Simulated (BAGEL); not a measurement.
**C3H7O (SMILES C[CH]CO) at UHF/STO-3G (density fitting with qzvpp-jkfit)**

Aim: the vertical ionisation energy of C3H7O at UHF/STO-3G (density fitting with qzvpp-jkfit), from 2 runs. 

The calculation is run with BAGEL 1.2.2.

1 further run of the same task is left out (set aside as unsound or not needed). Runs told in other sessions of the task aren't counted.

## 1. The system as given

C3H7O: 11 atoms, total charge 0, spin state doublet. SMILES: `C[CH]CO`. The coordinates come from a GFN2-xTB relaxation. This is one conformer, not always the lowest.

Bond lengths: C1–C2 1.475 Å, C2–C3 1.482 Å, C3–O4 1.411 Å, C1–H5 1.092 Å, C1–H6 1.086 Å, C1–H7 1.098 Å, C2–H8 1.077 Å, C3–H9 1.113 Å, C3–H10 1.105 Å, O4–H11 0.962 Å. Some angles: C1–C2–C3 122.5°, C2–C3–O4 111.3°, C1–C2–H8 120.0°, C3–C2–H8 116.9°, C2–C1–H5 110.9°, C2–C1–H6 109.9°, C2–C1–H7 111.5°, C2–C3–H9 110.0°, C2–C3–H10 109.4°, O4–C3–H9 109.3°.

## 2. The energy at UHF/STO-3G (density fitting with qzvpp-jkfit)

Contents of calc.json:

```json
{ "bagel": [

{
  "title": "molecule",
  "basis": "sto-3g",
  "df_basis": "qzvpp-jkfit",
  "angstrom": true,
  "geometry": [
    { "atom": "C", "xyz": [      -0.919630,       1.151100,      -0.159770 ] },
    { "atom": "C", "xyz": [       0.368120,       0.506360,      -0.477200 ] },
    { "atom": "C", "xyz": [       0.774440,      -0.792520,       0.108170 ] },
    { "atom": "O", "xyz": [      -0.345220,      -1.528270,       0.552060 ] },
    { "atom": "H", "xyz": [      -1.353300,       1.614540,      -1.048200 ] },
    { "atom": "H", "xyz": [      -1.611890,       0.416690,       0.242360 ] },
    { "atom": "H", "xyz": [      -0.796570,       1.949900,       0.583410 ] },
    { "atom": "H", "xyz": [       1.113940,       1.042210,      -1.039450 ] },
    { "atom": "H", "xyz": [       1.467370,      -0.624810,       0.962410 ] },
    { "atom": "H", "xyz": [       1.345590,      -1.370080,      -0.641060 ] },
    { "atom": "H", "xyz": [      -0.042830,      -2.365120,       0.917270 ] }
  ]
},

{ "title": "uhf", "nopen": 1 },

{ "title": "print", "file": "orbitals.molden", "orbitals": true }

]}
```

Launch:

```bash
$ BAGEL_NUM_THREADS=1 BAGEL calc.json > calc.out
```

The program printed:

```text
* using 1 threads per process

  ===============================================================
  ===============================================================

  *** Geometry ***

  { "atom" : "C", "xyz" : [     -1.737849,      2.175264,     -0.301922 ] },
  { "atom" : "C", "xyz" : [      0.695646,      0.956882,     -0.901777 ] },
  { "atom" : "C", "xyz" : [      1.463480,     -1.497646,      0.204412 ] },
  { "atom" : "O", "xyz" : [     -0.652371,     -2.888012,      1.043242 ] },
  { "atom" : "H", "xyz" : [     -2.557366,      3.051038,     -1.980811 ] },
  { "atom" : "H", "xyz" : [     -3.046031,      0.787430,      0.457994 ] },
  { "atom" : "H", "xyz" : [     -1.505299,      3.684777,      1.102485 ] },
  { "atom" : "H", "xyz" : [      2.105042,      1.969491,     -1.964276 ] },
  { "atom" : "H", "xyz" : [      2.772927,     -1.180720,      1.818691 ] },
  { "atom" : "H", "xyz" : [      2.542797,     -2.589076,     -1.211428 ] },
  { "atom" : "H", "xyz" : [     -0.080937,     -4.469429,      1.733389 ] },

  Number of auxiliary basis functions:      428

  Since a DF basis is specified, we compute 2- and 3-index integrals:
    o Being stored without compression. Storage requirement is 0.002 GB

  Number of basis functions:       27
  Number of electrons      :       33

    * METHOD: MOLECULE                             0.14

  *** Open-shell HF ***

  === Nuclear Repulsion ===
   124.9087679665

      * DIIS with orbital gradients will be used.

  === UHF iteration (sto-3g) ===
      0       -189.99142120          0.03264328           0.03
      1       -190.06225372          0.00796116           0.03
      2       -190.06771457          0.00206384           0.03
      3       -190.06842163          0.00062531           0.03
      4       -190.06866249          0.00007910           0.03
      5       -190.06871195          0.00002064           0.03
      6       -190.06872598          0.00000741           0.03
      7       -190.06873021          0.00000395           0.03
      8       -190.06873217          0.00000136           0.03
      9       -190.06873236          0.00000071           0.03
     10       -190.06873239          0.00000027           0.03
     11       -190.06873239          0.00000008           0.03
     12       -190.06873239          0.00000003           0.03
     13       -190.06873239          0.00000001           0.03
     14       -190.06873239          0.00000001           0.03
    * SCF iteration converged.

    * S^2 (UHF) is 0.7658

    * Permanent dipole moment:
           (   -0.487429,     0.188331,    -0.075336) a.u.

    * METHOD: UHF                                  0.47

    * METHOD: PRINT                                0.00

  ===============================================================
```

It took 0.77 s on 1 thread of Arm Neoverse V2, shared host.

## 3. The singlet cation at the same level

Contents of hf.json:

```json
{ "bagel" : [

{
  "title" : "molecule",
  "basis" : "sto-3g",
  "df_basis" : "qzvpp-jkfit",
  "angstrom" : true,
  "geometry" : [
    { "atom" : "C", "xyz" : [   -0.919630,    1.151100,   -0.159770 ] },
    { "atom" : "C", "xyz" : [    0.368120,    0.506360,   -0.477200 ] },
    { "atom" : "C", "xyz" : [    0.774440,   -0.792520,    0.108170 ] },
    { "atom" : "O", "xyz" : [   -0.345220,   -1.528270,    0.552060 ] },
    { "atom" : "H", "xyz" : [   -1.353300,    1.614540,   -1.048200 ] },
    { "atom" : "H", "xyz" : [   -1.611890,    0.416690,    0.242360 ] },
    { "atom" : "H", "xyz" : [   -0.796570,    1.949900,    0.583410 ] },
    { "atom" : "H", "xyz" : [    1.113940,    1.042210,   -1.039450 ] },
    { "atom" : "H", "xyz" : [    1.467370,   -0.624810,    0.962410 ] },
    { "atom" : "H", "xyz" : [    1.345590,   -1.370080,   -0.641060 ] },
    { "atom" : "H", "xyz" : [   -0.042830,   -2.365120,    0.917270 ] }
  ]
},
{ "title" : "hf", "charge" : 1 },
{ "title" : "print", "file" : "orbitals.molden", "orbitals" : true }

]}
```

Launch:

```bash
$ BAGEL_NUM_THREADS=1 BAGEL hf.json > hf.out
```

The program printed:

```text
* using 1 threads per process

  ===============================================================
  ===============================================================

  *** Geometry ***

  { "atom" : "C", "xyz" : [     -1.737849,      2.175264,     -0.301922 ] },
  { "atom" : "C", "xyz" : [      0.695646,      0.956882,     -0.901777 ] },
  { "atom" : "C", "xyz" : [      1.463480,     -1.497646,      0.204412 ] },
  { "atom" : "O", "xyz" : [     -0.652371,     -2.888012,      1.043242 ] },
  { "atom" : "H", "xyz" : [     -2.557366,      3.051038,     -1.980811 ] },
  { "atom" : "H", "xyz" : [     -3.046031,      0.787430,      0.457994 ] },
  { "atom" : "H", "xyz" : [     -1.505299,      3.684777,      1.102485 ] },
  { "atom" : "H", "xyz" : [      2.105042,      1.969491,     -1.964276 ] },
  { "atom" : "H", "xyz" : [      2.772927,     -1.180720,      1.818691 ] },
  { "atom" : "H", "xyz" : [      2.542797,     -2.589076,     -1.211428 ] },
  { "atom" : "H", "xyz" : [     -0.080937,     -4.469429,      1.733389 ] },

  Number of auxiliary basis functions:      428

  Since a DF basis is specified, we compute 2- and 3-index integrals:
    o Being stored without compression. Storage requirement is 0.002 GB

  Number of basis functions:       27
  Number of electrons      :       33

    * METHOD: MOLECULE                             0.14

  *** RHF ***

  === Nuclear Repulsion ===
   124.9087679665

      * DIIS with orbital gradients will be used.

  === RHF iteration (sto-3g) ===
      0       -189.72401902          0.02208472           0.01
      1       -189.83457642          0.00590548           0.01
      2       -189.84271545          0.00134150           0.01
      3       -189.84347339          0.00033242           0.01
      4       -189.84352680          0.00012462           0.01
      5       -189.84353721          0.00001960           0.01
      6       -189.84353746          0.00000767           0.01
      7       -189.84353750          0.00000177           0.01
      8       -189.84353750          0.00000061           0.01
      9       -189.84353750          0.00000022           0.01
     10       -189.84353750          0.00000007           0.01
     11       -189.84353750          0.00000003           0.01
     12       -189.84353750          0.00000001           0.01
    * SCF iteration converged.

    * Permanent dipole moment:
           (   -1.018733,    -0.823168,     0.442834) a.u.

    * METHOD: HF                                   0.23

    * METHOD: PRINT                                0.00

  ===============================================================
```

Wall time 0.52 s (1 thread of Arm Neoverse V2, shared host).

## 4. Outcome

Level: UHF/STO-3G (density fitting with qzvpp-jkfit).

| quantity | value |
| --- | --- |
| doublet C3H7O: total energy | -190.06873 Eh |
| doublet C3H7O: dipole moment | 1.34 D |
| doublet C3H7O: ⟨S²⟩ | 0.766 |
| singlet cation: total energy | -189.84354 Eh |
| singlet cation: HOMO energy | -15.70 eV |
| singlet cation: LUMO energy | -4.16 eV |
| singlet cation: HOMO–LUMO gap | 11.54 eV |
| vertical ionisation energy (to the singlet cation) | 6.128 eV |

In words: Removing an electron at fixed nuclei costs 6.13 eV (591 kJ/mol). In a minimal basis such a difference can be off by several eV, whatever the method.
